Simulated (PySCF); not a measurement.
Donors bound to Ga(CH3)3. All species are isolated molecules in the gas phase. One relaxed conformer stands for each flexible species; it need not be the lowest. Strings in code marks are SMILES.

Calculation: PySCF with PBE-D3(BJ)/def2-TZVP // PBE0-D3(BJ)/def2-SVP. All candidates: neutral, multiplicity 1. Excitations are Tamm–Dancoff values on a coarser integration grid. The basis has no diffuse functions, so Rydberg states are missing or too high.

The HOMO comes out as -5.72 eV and the S1 excitation (TDA) is 4.71 eV. The LUMO comes out as -1.05 eV.

Say which member has these values.
(A) [Ga(CH3)3(H2S)]
(B) [Ga(CH3)3(N(CH3)3)]
(C) `C#N`
(D) [Ga(CH3)3(H2O)]

D, [Ga(CH3)3(H2O)]. The others give [Ga(CH3)3(N(CH3)3)]: -5.53 eV, 5.42 eV, -0.15 eV; [Ga(CH3)3(H2S)]: -5.84 eV, 4.57 eV, -1.28 eV; `C#N`: -8.99 eV, 8.07 eV, -0.93 eV
